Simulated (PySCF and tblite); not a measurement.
Values are calculated unless marked as measured or tabulated.
2-methoxyethanol, C₃H₈O₂, numbered as in [CH3:1][O:2][CH2:3][CH2:4][OH:5]. Geometries GFN2-xTB; weights from B3LYP-D3(BJ)/pcSseg-1 (IEF-PCM, acetonitrile) energies and GFN2-xTB thermal corrections, with symmetry numbers and mirror pairs. Conformers within 3 kcal/mol (GFN2-xTB free energy) were kept, 10 at most. GIAO shieldings: B3LYP/pcSseg-1 (IEF-PCM, acetonitrile). Shifts are against TMS (¹H), TMS (¹³C) at the same level. Programs: PySCF with density fitting and tblite.

Torsions listed: C1–O2–C3–C4, O2–C3–C4–O5, C3–C4–O5–H5. Of a mirror pair one member is shown.

```csv
conformer,shape,point group,mirror pair,ΔE(DFT),Δ(G−E) at 200 K,δ C4 (ppm)
1,"179°, -63°, 51°",C1,yes,0.00,0.00,69.9
2,"80°, 58°, -40°",C1,yes,0.78,0.02,63.2
3,"-178°, -177°, 62°",C1,yes,1.85,-0.25,69.7
4,"-70°, 82°, 60°",C1,yes,2.32,0.09,76.1
5,"180°, 180°, 180°",Cs,no,2.38,-0.37,69.7
6,"73°, 173°, -60°",C1,yes,2.70,-0.05,68.2
7,"-74°, 86°, 178°",C1,yes,2.76,-0.13,76.2
8,"-72°, -169°, -59°",C1,yes,2.93,-0.11,67.5
9,"74°, 173°, -178°",C1,yes,3.29,-0.26,67.3
```

Energies in kcal/mol; the thermal term leaves out symmetry numbers and mirror images.

(1) Work out the weights at 200 K and the ¹³C shift of C4 under fast exchange.

## Answers

(1) RT = 0.397 kcal/mol. Each conformer gets RT ln(σ/g), with σ the rotational symmetry number and g = 2 for a mirror pair: 1: σ = 1, g = 2, G = 0.00 + 0.00 − 0.28 = -0.28, 0.00 above the lowest, exp(−ΔG/RT) = 1.000; 2: σ = 1, g = 2, G = 0.78 + 0.02 − 0.28 = 0.53, 0.80 above the lowest, exp(−ΔG/RT) = 0.132; 3: σ = 1, g = 2, G = 1.85 − 0.25 − 0.28 = 1.32, 1.60 above the lowest, exp(−ΔG/RT) = 0.018; 4: σ = 1, g = 2, G = 2.32 + 0.09 − 0.28 = 2.13, 2.41 above the lowest, exp(−ΔG/RT) = 0.002; 5: σ = 1, g = 1, G = 2.38 − 0.37 + 0.00 = 2.00, 2.28 above the lowest, exp(−ΔG/RT) = 0.003; 6: σ = 1, g = 2, G = 2.70 − 0.05 − 0.28 = 2.38, 2.65 above the lowest, exp(−ΔG/RT) = 0.001; 7: σ = 1, g = 2, G = 2.76 − 0.13 − 0.28 = 2.36, 2.64 above the lowest, exp(−ΔG/RT) = 0.001; 8: σ = 1, g = 2, G = 2.93 − 0.11 − 0.28 = 2.55, 2.82 above the lowest, exp(−ΔG/RT) = 0.001; 9: σ = 1, g = 2, G = 3.29 − 0.26 − 0.28 = 2.76, 3.04 above the lowest, exp(−ΔG/RT) = 0.000. The sum is 1.159, so the weights are 86.2, 11.4, 1.5, 0.2, 0.3, 0.1, 0.1, 0.1, 0.0 %. The averaged shift is 69.2 ppm. At 298.15 K it is 68.8 ppm. At 298.15 K the leading conformer alone gives 69.9 ppm and bare DFT energies give 68.7 ppm.


Conformer gaps in pcSseg-1 on xTB geometries can be 2 kcal/mol off for S=O, P=O and other polar bonds.

Cost: the run behind this (13 atoms in its input) needed 2.2 min of wall time on one thread of Intel Xeon Platinum 8581C. The host was shared, so the time is rough.
